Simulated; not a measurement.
# Molecular dynamics of BFH4O

Input:

```yaml
crystal:
  periodic: [false, false, false]
  atoms:
    - { symbol: B, position_ang: [-0.568455, -0.027092, -0.191579] }
    - { symbol: O, position_ang: [0.776804, 0.613935, -0.279621] }
    - { symbol: H, position_ang: [-1.002775, -0.386715, -1.255849] }
    - { symbol: H, position_ang: [-1.286954, 0.415208, 0.674329] }
    - { symbol: H, position_ang: [0.964223, -0.574893, 0.229162] }
    - { symbol: F, position_ang: [0.226791, -1.349323, 0.445543] }
    - { symbol: H, position_ang: [0.890366, 1.308881, 0.378015] }
magnetization:
  spin_polarized: true
basis:
  gaussian: { orbitals: def2-SVP }
hamiltonian:
  xc: pbe0
md:
  timestep: 0.5
  n_steps: 200
  ensemble: nve
  temperature: 300.0
  initial_velocities: maxwell_boltzmann
  seed: 8981
```

Launched with:

```bash
$ dft run input.yaml --threads 2 --pin off --max-ram 3072MiB --backend cpu --events-out ev --progress --plain --runs-dir out
```

It starts at the highest image of a converged band, a first-order saddle point between two minima.

Output, in part (one step line in 3, the closing report, with atoms numbered from 0):

```
md step     0: t =     0.00 fs  T =   300.0 K  F+E_penalty+E_count = -5495.66197946 eV  E_kin = 0.193890 eV  conserved = -5495.46808946 eV  (24 SCF iters)
md step     3: t =     1.50 fs  T =   254.2 K  F+E_penalty+E_count = -5495.63163298 eV  E_kin = 0.164303 eV  conserved = -5495.46732955 eV  (30 SCF iters)
md step     6: t =     3.00 fs  T =   229.9 K  F+E_penalty+E_count = -5495.61613686 eV  E_kin = 0.148607 eV  conserved = -5495.46753000 eV  (29 SCF iters)
md step     9: t =     4.50 fs  T =   223.4 K  F+E_penalty+E_count = -5495.61198266 eV  E_kin = 0.144386 eV  conserved = -5495.46759706 eV  (29 SCF iters)
md step    12: t =     6.00 fs  T =   220.3 K  F+E_penalty+E_count = -5495.60958207 eV  E_kin = 0.142352 eV  conserved = -5495.46723051 eV  (29 SCF iters)
md step    15: t =     7.50 fs  T =   269.9 K  F+E_penalty+E_count = -5495.64228367 eV  E_kin = 0.174460 eV  conserved = -5495.46782411 eV  (29 SCF iters)
md step    18: t =     9.00 fs  T =   273.7 K  F+E_penalty+E_count = -5495.64467234 eV  E_kin = 0.176884 eV  conserved = -5495.46778807 eV  (29 SCF iters)
md step    21: t =    10.50 fs  T =   260.7 K  F+E_penalty+E_count = -5495.63529979 eV  E_kin = 0.168511 eV  conserved = -5495.46678846 eV  (29 SCF iters)
md step    24: t =    12.00 fs  T =   364.8 K  F+E_penalty+E_count = -5495.70394108 eV  E_kin = 0.235761 eV  conserved = -5495.46818046 eV  (29 SCF iters)
md step    27: t =    13.50 fs  T =   380.8 K  F+E_penalty+E_count = -5495.71422004 eV  E_kin = 0.246138 eV  conserved = -5495.46808208 eV  (29 SCF iters)
md step    30: t =    15.00 fs  T =   338.7 K  F+E_penalty+E_count = -5495.68560361 eV  E_kin = 0.218876 eV  conserved = -5495.46672766 eV  (29 SCF iters)
md step    33: t =    16.50 fs  T =   432.4 K  F+E_penalty+E_count = -5495.74792688 eV  E_kin = 0.279468 eV  conserved = -5495.46845936 eV  (29 SCF iters)
md step    36: t =    18.00 fs  T =   419.0 K  F+E_penalty+E_count = -5495.73861500 eV  E_kin = 0.270778 eV  conserved = -5495.46783713 eV  (29 SCF iters)
md step    39: t =    19.50 fs  T =   381.9 K  F+E_penalty+E_count = -5495.71367283 eV  E_kin = 0.246816 eV  conserved = -5495.46685660 eV  (24 SCF iters)
md step    42: t =    21.00 fs  T =   474.7 K  F+E_penalty+E_count = -5495.77508011 eV  E_kin = 0.306820 eV  conserved = -5495.46825996 eV  (29 SCF iters)
md step    45: t =    22.50 fs  T =   480.4 K  F+E_penalty+E_count = -5495.77834052 eV  E_kin = 0.310461 eV  conserved = -5495.46787953 eV  (29 SCF iters)
md step    48: t =    24.00 fs  T =   485.4 K  F+E_penalty+E_count = -5495.78046825 eV  E_kin = 0.313698 eV  conserved = -5495.46677039 eV  (24 SCF iters)
md step    51: t =    25.50 fs  T =   620.8 K  F+E_penalty+E_count = -5495.87011194 eV  E_kin = 0.401224 eV  conserved = -5495.46888776 eV  (29 SCF iters)
md step    54: t =    27.00 fs  T =   602.3 K  F+E_penalty+E_count = -5495.85655865 eV  E_kin = 0.389277 eV  conserved = -5495.46728164 eV  (29 SCF iters)
md step    57: t =    28.50 fs  T =   627.4 K  F+E_penalty+E_count = -5495.87285944 eV  E_kin = 0.405477 eV  conserved = -5495.46738261 eV  (30 SCF iters)
md step    60: t =    30.00 fs  T =   701.7 K  F+E_penalty+E_count = -5495.92210373 eV  E_kin = 0.453506 eV  conserved = -5495.46859779 eV  (30 SCF iters)
md step    63: t =    31.50 fs  T =   641.0 K  F+E_penalty+E_count = -5495.88146728 eV  E_kin = 0.414298 eV  conserved = -5495.46716967 eV  (30 SCF iters)
md step    66: t =    33.00 fs  T =   677.3 K  F+E_penalty+E_count = -5495.90531147 eV  E_kin = 0.437728 eV  conserved = -5495.46758307 eV  (31 SCF iters)
md step    69: t =    34.50 fs  T =   739.8 K  F+E_penalty+E_count = -5495.94680356 eV  E_kin = 0.478109 eV  conserved = -5495.46869434 eV  (25 SCF iters)
md step    72: t =    36.00 fs  T =   664.8 K  F+E_penalty+E_count = -5495.89636610 eV  E_kin = 0.429641 eV  conserved = -5495.46672504 eV  (31 SCF iters)
md step    75: t =    37.50 fs  T =   726.6 K  F+E_penalty+E_count = -5495.93752825 eV  E_kin = 0.469582 eV  conserved = -5495.46794606 eV  (30 SCF iters)
md step    78: t =    39.00 fs  T =   752.4 K  F+E_penalty+E_count = -5495.95477049 eV  E_kin = 0.486268 eV  conserved = -5495.46850246 eV  (31 SCF iters)
md step    81: t =    40.50 fs  T =   676.2 K  F+E_penalty+E_count = -5495.90358728 eV  E_kin = 0.437024 eV  conserved = -5495.46656359 eV  (31 SCF iters)
md step    84: t =    42.00 fs  T =   751.6 K  F+E_penalty+E_count = -5495.95444041 eV  E_kin = 0.485776 eV  conserved = -5495.46866403 eV  (31 SCF iters)
md step    87: t =    43.50 fs  T =   706.8 K  F+E_penalty+E_count = -5495.92461763 eV  E_kin = 0.456796 eV  conserved = -5495.46782167 eV  (31 SCF iters)
md step    90: t =    45.00 fs  T =   651.3 K  F+E_penalty+E_count = -5495.88764796 eV  E_kin = 0.420909 eV  conserved = -5495.46673861 eV  (30 SCF iters)
md step    93: t =    46.50 fs  T =   748.7 K  F+E_penalty+E_count = -5495.95258687 eV  E_kin = 0.483886 eV  conserved = -5495.46870126 eV  (30 SCF iters)
md step    96: t =    48.00 fs  T =   707.9 K  F+E_penalty+E_count = -5495.92498659 eV  E_kin = 0.457511 eV  conserved = -5495.46747538 eV  (31 SCF iters)
md step    99: t =    49.50 fs  T =   710.3 K  F+E_penalty+E_count = -5495.92621801 eV  E_kin = 0.459035 eV  conserved = -5495.46718316 eV  (30 SCF iters)
md step   102: t =    51.00 fs  T =   786.9 K  F+E_penalty+E_count = -5495.97752515 eV  E_kin = 0.508596 eV  conserved = -5495.46892890 eV  (31 SCF iters)
md step   105: t =    52.50 fs  T =   690.3 K  F+E_penalty+E_count = -5495.91312714 eV  E_kin = 0.446171 eV  conserved = -5495.46695569 eV  (30 SCF iters)
md step   108: t =    54.00 fs  T =   708.0 K  F+E_penalty+E_count = -5495.92524617 eV  E_kin = 0.457611 eV  conserved = -5495.46763478 eV  (31 SCF iters)
md step   111: t =    55.50 fs  T =   739.6 K  F+E_penalty+E_count = -5495.94680369 eV  E_kin = 0.478001 eV  conserved = -5495.46880233 eV  (31 SCF iters)
md step   114: t =    57.00 fs  T =   633.8 K  F+E_penalty+E_count = -5495.87610946 eV  E_kin = 0.409649 eV  conserved = -5495.46646005 eV  (31 SCF iters)
md step   117: t =    58.50 fs  T =   694.0 K  F+E_penalty+E_count = -5495.91691981 eV  E_kin = 0.448506 eV  conserved = -5495.46841413 eV  (31 SCF iters)
md step   120: t =    60.00 fs  T =   673.3 K  F+E_penalty+E_count = -5495.90319026 eV  E_kin = 0.435126 eV  conserved = -5495.46806455 eV  (31 SCF iters)
md step   123: t =    61.50 fs  T =   606.5 K  F+E_penalty+E_count = -5495.85867815 eV  E_kin = 0.392011 eV  conserved = -5495.46666756 eV  (24 SCF iters)
md step   126: t =    63.00 fs  T =   693.5 K  F+E_penalty+E_count = -5495.91700445 eV  E_kin = 0.448232 eV  conserved = -5495.46877249 eV  (31 SCF iters)
md step   129: t =    64.50 fs  T =   639.0 K  F+E_penalty+E_count = -5495.88052846 eV  E_kin = 0.412956 eV  conserved = -5495.46757203 eV  (31 SCF iters)
md step   132: t =    66.00 fs  T =   603.0 K  F+E_penalty+E_count = -5495.85701519 eV  E_kin = 0.389694 eV  conserved = -5495.46732089 eV  (31 SCF iters)
md step   135: t =    67.50 fs  T =   640.2 K  F+E_penalty+E_count = -5495.88225627 eV  E_kin = 0.413778 eV  conserved = -5495.46847869 eV  (31 SCF iters)
md step   138: t =    69.00 fs  T =   566.7 K  F+E_penalty+E_count = -5495.83339462 eV  E_kin = 0.366255 eV  conserved = -5495.46713967 eV  (31 SCF iters)
md step   141: t =    70.50 fs  T =   595.3 K  F+E_penalty+E_count = -5495.85218707 eV  E_kin = 0.384711 eV  conserved = -5495.46747570 eV  (31 SCF iters)
md step   144: t =    72.00 fs  T =   653.6 K  F+E_penalty+E_count = -5495.89117730 eV  E_kin = 0.422454 eV  conserved = -5495.46872338 eV  (31 SCF iters)
md step   147: t =    73.50 fs  T =   597.5 K  F+E_penalty+E_count = -5495.85299161 eV  E_kin = 0.386156 eV  conserved = -5495.46683602 eV  (31 SCF iters)
md step   150: t =    75.00 fs  T =   651.1 K  F+E_penalty+E_count = -5495.88917729 eV  E_kin = 0.420799 eV  conserved = -5495.46837814 eV  (31 SCF iters)
md step   153: t =    76.50 fs  T =   623.8 K  F+E_penalty+E_count = -5495.87103954 eV  E_kin = 0.403159 eV  conserved = -5495.46788098 eV  (31 SCF iters)
md step   156: t =    78.00 fs  T =   566.2 K  F+E_penalty+E_count = -5495.83318268 eV  E_kin = 0.365956 eV  conserved = -5495.46722665 eV  (31 SCF iters)
md step   159: t =    79.50 fs  T =   579.1 K  F+E_penalty+E_count = -5495.84271191 eV  E_kin = 0.374255 eV  conserved = -5495.46845648 eV  (31 SCF iters)
md step   162: t =    81.00 fs  T =   510.6 K  F+E_penalty+E_count = -5495.79726519 eV  E_kin = 0.330027 eV  conserved = -5495.46723856 eV  (31 SCF iters)
md step   165: t =    82.50 fs  T =   504.9 K  F+E_penalty+E_count = -5495.79416408 eV  E_kin = 0.326304 eV  conserved = -5495.46786020 eV  (31 SCF iters)
md step   168: t =    84.00 fs  T =   512.0 K  F+E_penalty+E_count = -5495.79869477 eV  E_kin = 0.330873 eV  conserved = -5495.46782143 eV  (31 SCF iters)
md step   171: t =    85.50 fs  T =   498.2 K  F+E_penalty+E_count = -5495.78947804 eV  E_kin = 0.322008 eV  conserved = -5495.46747016 eV  (31 SCF iters)
md step   174: t =    87.00 fs  T =   532.8 K  F+E_penalty+E_count = -5495.81222104 eV  E_kin = 0.344324 eV  conserved = -5495.46789665 eV  (30 SCF iters)
md step   177: t =    88.50 fs  T =   537.7 K  F+E_penalty+E_count = -5495.81548276 eV  E_kin = 0.347495 eV  conserved = -5495.46798770 eV  (31 SCF iters)
md step   180: t =    90.00 fs  T =   524.8 K  F+E_penalty+E_count = -5495.80685116 eV  E_kin = 0.339167 eV  conserved = -5495.46768422 eV  (30 SCF iters)
md step   183: t =    91.50 fs  T =   517.5 K  F+E_penalty+E_count = -5495.80252391 eV  E_kin = 0.334447 eV  conserved = -5495.46807715 eV  (30 SCF iters)
md step   186: t =    93.00 fs  T =   467.4 K  F+E_penalty+E_count = -5495.76929034 eV  E_kin = 0.302079 eV  conserved = -5495.46721168 eV  (31 SCF iters)
md step   189: t =    94.50 fs  T =   494.2 K  F+E_penalty+E_count = -5495.78736778 eV  E_kin = 0.319429 eV  conserved = -5495.46793889 eV  (31 SCF iters)
md step   192: t =    96.00 fs  T =   493.6 K  F+E_penalty+E_count = -5495.78703110 eV  E_kin = 0.319022 eV  conserved = -5495.46800923 eV  (31 SCF iters)
md step   195: t =    97.50 fs  T =   475.6 K  F+E_penalty+E_count = -5495.77464863 eV  E_kin = 0.307351 eV  conserved = -5495.46729776 eV  (30 SCF iters)
md step   198: t =    99.00 fs  T =   507.3 K  F+E_penalty+E_count = -5495.79639136 eV  E_kin = 0.327840 eV  conserved = -5495.46855178 eV  (31 SCF iters)
md step   200: t =   100.00 fs  T =   463.7 K  F+E_penalty+E_count = -5495.76728918 eV  E_kin = 0.299661 eV  conserved = -5495.46762792 eV  (26 SCF iters)
Total energy: -5495.76731114 eV, -201.9657235195 hartree
Atom 0 at    -0.700693     0.972653    -0.632168 Å, force     0.670186     0.224025    -0.142426 eV/Å
Atom 1 at     0.635979     1.123327    -0.459136 Å, force    -0.170855     0.871821     1.200545 eV/Å
Atom 2 at    -1.048074     0.489732    -1.673095 Å, force    -0.008901    -0.314895    -0.168991 eV/Å
Atom 3 at    -1.513823     1.367914     0.156341 Å, force    -0.082699     0.089830     0.338662 eV/Å
Atom 4 at     0.377218    -2.645877     0.017964 Å, force     0.131887     0.413071     1.148282 eV/Å
Atom 5 at     0.467532    -2.352007     0.909187 Å, force    -0.163961    -0.316465    -1.181751 eV/Å
Atom 6 at     0.865465     1.642374     0.360099 Å, force    -0.375657    -0.967386    -1.194321 eV/Å
Dipole moment:     0.059141     0.048515    -0.043601 e Å
```

All steps were run. The conserved energy stayed within 0.23 meV per atom of its start (net change 0.066 meV per atom), so the integration is sound. The system heated up, since it started high on the potential surface and ran downhill. A run of 0.1 ps of so small a system gives no equilibrium averages. The orbitals stay closed-shell, which can raise the energy where a bond breaks towards radicals; this wasn't checked here.

The step under study would form B1–F6, O2–H5 and break B1–O2, H5–F6. These pairs go: B1–F6 1.67 → 3.85 Å, O2–H5 1.31 → 3.81 Å, B1–O2 1.49 → 1.36 Å, H5–F6 1.09 → 0.94 Å. In the last frame they stand as before the step (other bonds may differ from the relaxed reactants and products). It ends as BH3O + FH. Pairs count as bonded within 1.25 times the sum of covalent radii (0.12 Å more for H–H).

Last frame:

```xyz
7
Properties=species:S:1:pos:R:3
B -0.701 0.973 -0.632
O 0.636 1.123 -0.459
H -1.048 0.490 -1.673
H -1.514 1.368 0.156
H 0.377 -2.646 0.018
F 0.468 -2.352 0.909
H 0.866 1.642 0.360
```

Time of the run: 7 min on 2 threads of Intel(R) Xeon(R) Platinum 8259CL CPU @ 2.50GHz (Skylake/Cascade Lake), with other jobs on the host, peak memory 0.16 GiB.
